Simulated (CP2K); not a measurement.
# MNDO run of C3H4O (SMILES [CH2]C([CH2])=O)

What is the energy change on altering one bond length of C3H4O at MNDO? 

Program for the calculation: CP2K 2026.2.

1 further run of the same task is left out (it didn't finish).

## Step 1: Starting point

C3H4O: 8 atoms, total charge 0, spin state triplet. As SMILES, `[CH2]C([CH2])=O`. The shape is that of a GFN2-xTB optimisation.

Bond lengths: C1–C2 1.432 Å, C2–C3 1.432 Å, C2–O4 1.252 Å, C1–H5 1.074 Å, C1–H6 1.074 Å, C3–H7 1.074 Å, C3–H8 1.074 Å. Angles: C1–C2–C3 118.9°, C1–C2–O4 120.6°, C3–C2–O4 120.5°, C2–C1–H5 121.6°, C2–C1–H6 119.1°, C2–C3–H7 121.7°, C2–C3–H8 119.1°, H5–C1–H6 119.3°, H7–C3–H8 119.3°.

## Step 2: Energy and gradient at MNDO

File molecule.inp:

```
&global
   project molecule
   run_type ENERGY_FORCE
   print_level MEDIUM
&end global

&force_eval
   method QUICKSTEP
   &dft
      charge 0
      multiplicity 3
      uks T
      &qs
         method MNDO
         eps_default 1.0E-10
         &se
            &coulomb
               cutoff [angstrom] 50
               rc_range [angstrom] 0
            &end coulomb
            &exchange
               cutoff [angstrom] 50
               rc_range [angstrom] 0
            &end exchange
         &end se
      &end qs
      &poisson
         periodic NONE
         poisson_solver ANALYTIC
      &end poisson
      &scf
         scf_guess ATOMIC
         eps_scf 1.0E-07
         max_scf 100
         added_mos 4
         &diagonalization
            algorithm STANDARD
         &end diagonalization
         &mixing
            method DIRECT_P_MIXING
            alpha 0.4
         &end mixing
      &end scf
      &print
         &moments
            periodic F
            reference COM
            max_moment 1
         &end moments
         &mo ON
            energies T
            occupation_numbers T
            ndigits 6
            &each
               qs_scf 0
            &end each
            add_last NUMERIC
         &end mo
         &hirshfeld OFF
         &end hirshfeld
      &end print
   &end dft
   &subsys
      &cell
         abc [angstrom] 17.3 20.3 18.9
         periodic NONE
      &end cell
      &coord
         UNIT bohr
         C     -0.2299230     2.3460005     0.1756311
         C     -0.3466892    -0.1288793    -0.9146274
         C      0.5000404    -2.2440498     0.5470946
         O     -1.1724995    -0.4383598    -3.1097144
         H      0.4036266     2.6393805     2.0810798
         H     -0.8165129     3.9412884    -0.9334113
         H      1.2825382    -2.0100072     2.4053946
         H      0.3794192    -4.1053733    -0.2514659
      &end coord
      &topology
         &center_coordinates
         &end center_coordinates
      &end topology
   &end subsys
   &print
      &forces ON
      &end forces
   &end print
&end force_eval
```

Started as:

```bash
$ OMP_NUM_THREADS=1 cp2k.psmp -i molecule.inp > molecule.out 2>&1
```

Log, cut to the lines that bear on the results:

```text
CP2K| version string:                                       CP2K version 2026.2
[...]
 GLOBAL| Method name                                                        CP2K
[...]
 GLOBAL| Run type                                                   ENERGY_FORCE
[...]
                             - Atoms:                                          8
[...]
                             - Spherical basis functions:                     20
[...]
 Number of electrons:                                                         12
[...]
     1 P_Mix/Diag. 0.40E+00    0.0     0.43813000       -21.4555490848 -2.15E+01
[...]
    33 DIIS/Diag.  0.96E-07    0.0     0.00000008       -27.9453073722 -9.24E-14
  *** SCF run converged in    33 steps ***
  Core-core repulsion energy [eV]:                           1312.76386075130813
  Core Hamiltonian energy [eV]:                             -1198.59997001597617
  Two-electron integral energy [eV]:                        -1749.18875326008902
  Electronic energy [eV]:                                   -2073.19434664602068
  Total energy [eV]:                                         -760.43048589471243
  Atomic reference energy [eV]:                               760.84704955907000
  Heat of formation [kcal/mol]:                                 9.60618706804387
[...]
 SE_DIPOLE| Moment [Debye]         -0.85946132      -0.32169300      -2.27639935
 SE_DIPOLE| Derivative [a.u.]       0.00000000       0.00000000       0.00000000
 ENERGY| Total FORCE_EVAL ( QS ) energy [hartree]            -27.945307372211978
 FORCES| Atomic forces [hartree/bohr]
 FORCES|   Atom     x               y               z               |f|
 FORCES|      1 -1.66039926E-03  1.60970288E-02  2.58475718E-03   1.63875633E-02
 FORCES|      2 -1.89999304E-03 -7.34969289E-04 -5.17790565E-03   5.56424841E-03
 FORCES|      3  4.61924812E-03 -1.49098708E-02  4.92042378E-03   1.63661929E-02
 FORCES|      4 -6.74256032E-03 -2.47668616E-03 -1.77712569E-02   1.91680376E-02
 FORCES|      5  2.27450792E-03  4.54702358E-03  6.79287694E-03   8.48480918E-03
 FORCES|      6 -1.32619480E-03  1.19146798E-02 -3.32699940E-04   1.19928760E-02
 FORCES|      7  2.92475648E-03 -2.46634923E-03  7.27684979E-03   8.22129076E-03
 FORCES|      8  1.81063490E-03 -1.19708567E-02  1.70695479E-03   1.22267536E-02
 FORCES| Sum     1.38777878E-17 -2.77555756E-17  4.16333634E-16
 FORCES| Total atomic force                                       4.17488515E-16
[...]
```

Wall time 0.94 s (1 thread of Intel Xeon 6975P-C (Granite Rapids), shared host); peak memory 0.19 GiB.

## Step 3: The distorted shape at the same level

File run.inp:

```
&FORCE_EVAL
  METHOD Quickstep
  &DFT
    MULTIPLICITY 3
    LSD T
    &QS
      METHOD MNDO
      EPS_DEFAULT 1.0E-10
      &SE
        &COULOMB
          CUTOFF [angstrom] 50
          RC_RANGE [angstrom] 0
        &END COULOMB
        &EXCHANGE
          CUTOFF [angstrom] 50
          RC_RANGE [angstrom] 0
        &END EXCHANGE
      &END SE
    &END QS
    &POISSON
      PERIODIC NONE
      POISSON_SOLVER ANALYTIC
    &END POISSON
    &SCF
      SCF_GUESS ATOMIC
      EPS_SCF 1.0E-07
      MAX_SCF 40
      &OT
        MINIMIZER CG
        PRECONDITIONER FULL_SINGLE_INVERSE
      &END OT
      &OUTER_SCF
        EPS_SCF 1.0E-07
        MAX_SCF 10
      &END OUTER_SCF
    &END SCF
    &PRINT
      &MOMENTS
        PERIODIC F
        REFERENCE COM
        MAX_MOMENT 1
      &END MOMENTS
      &MO_CUBES
        NLUMO 3
        NHOMO -1
        WRITE_CUBE F
      &END MO_CUBES
      &HIRSHFELD OFF
      &END HIRSHFELD
    &END PRINT
  &END DFT
  &SUBSYS
    &CELL
      ABC 17.6 20.3 19.6
      PERIODIC NONE
    &END CELL
    &COORD
      UNIT bohr
      C      0.2655443     2.5316812     1.4926304
      C      0.1487781     0.0568014     0.4023718
      C      0.9955077    -2.0583691     1.8640939
      O     -1.1724995    -0.4383598    -3.1097144
      H      0.8990939     2.8250612     3.3980791
      H     -0.3210456     4.1269691     0.3835879
      H      1.7780055    -1.8243265     3.7223939
      H      0.8748865    -3.9196926     1.0655334
    &END COORD
    &TOPOLOGY
      &CENTER_COORDINATES
      &END CENTER_COORDINATES
    &END TOPOLOGY
  &END SUBSYS
  &PRINT
    &FORCES ON
    &END FORCES
  &END PRINT
&END FORCE_EVAL
&GLOBAL
  PROJECT_NAME run
  RUN_TYPE ENERGY_FORCE
  PRINT_LEVEL MEDIUM
&END GLOBAL
```

Started as:

```bash
$ OMP_NUM_THREADS=1 cp2k.psmp run.inp > run.out
```

Log, cut to the lines that bear on the results:

```text
CP2K| version string:                                       CP2K version 2026.2
[...]
 GLOBAL| Method name                                                        CP2K
[...]
 GLOBAL| Run type                                                   ENERGY_FORCE
[...]
                             - Atoms:                                          8
[...]
                             - Spherical basis functions:                     20
[...]
 Number of electrons:                                                         12
[...]
     1 OT CG       0.80E-01    0.0     0.20279832       -23.1975358325 -2.32E+01
[...]
    27 OT CG       0.65E+00    0.0     0.00000008       -27.7441718843 -2.36E-12
  *** SCF run converged in    27 steps ***
  Core-core repulsion energy [eV]:                           1172.72909572477579
  Core Hamiltonian energy [eV]:                             -1174.81271354498244
  Two-electron integral energy [eV]:                        -1505.74738621185747
  Electronic energy [eV]:                                   -1927.68640665091152
  Total energy [eV]:                                         -754.95731092613551
  Atomic reference energy [eV]:                               760.84704955907000
  Heat of formation [kcal/mol]:                               135.82061022320977
[...]
 *** WARNING in qs_scf_post_se.F:140 :: Printing of MO cube files not ***
 *** implemented for Semi-Empirical method.                           ***
 ENERGY| Total FORCE_EVAL ( QS ) energy [hartree]            -27.744171884307164
 FORCES| Atomic forces [hartree/bohr]
 FORCES|   Atom     x               y               z               |f|
 FORCES|      1 -1.57749875E-02 -3.67329041E-02 -5.14012075E-02   6.51171299E-02
 FORCES|      2  9.97998831E-03  3.69916099E-03  2.63342506E-02   2.84038151E-02
 FORCES|      3 -2.45473273E-02  2.17502438E-02 -5.60324504E-02   6.49251868E-02
 FORCES|      4  2.53628137E-02  9.51130241E-03  6.74181198E-02   7.26563147E-02
 FORCES|      5  2.23917755E-03  1.76135819E-03  6.53075973E-03   7.12510501E-03
 FORCES|      6 -1.21834766E-03  9.97127212E-03 -4.64465040E-04   1.00561606E-02
 FORCES|      7  2.52197558E-03  1.54451161E-04  6.39638922E-03   6.87735494E-03
 FORCES|      8  1.43670728E-03 -1.01148846E-02  1.21860369E-03   1.02888295E-02
 FORCES| Sum     1.28369537E-16 -5.27355937E-16  5.34294831E-16
 FORCES| Total atomic force                                       7.61612755E-16
[...]
```

Wall time 2.1 s (1 thread of Intel Xeon 6975P-C (Granite Rapids), shared host); peak memory 0.19 GiB.

## Step 4: Summary of results

At MNDO:

| quantity | value |
| --- | --- |
| first shape: total energy | -27.94531 Eh |
| first shape: dipole moment | 2.45 D |
| first shape: HOMO energy (highest over α and β) | -10.09 eV |
| first shape: LUMO energy (lowest over α and β) | -0.64 eV |
| first shape: heat of formation at this unrelaxed shape | 9.6 kcal/mol |
| first shape: largest force on an atom | 0.986 eV/Å |
| distorted shape: total energy | -27.74417 Eh |
| distorted shape: dipole moment | 1.70 D |
| distorted shape: heat of formation at this unrelaxed shape | 135.8 kcal/mol |
| distorted shape: largest force on an atom | 3.736 eV/Å |
| energy change with the C2–O4 bond stretched from 1.252 to 2.003 Å | 5.473 eV |

With the C2–O4 bond stretched from 1.252 to 2.003 Å the energy rises by 5.47 eV (126 kcal/mol). The first shape isn't relaxed at this level, so the change isn't measured from a minimum. The largest force (first shape) is 0.99 eV/Å: the shape isn't a stationary point for this species at this level.
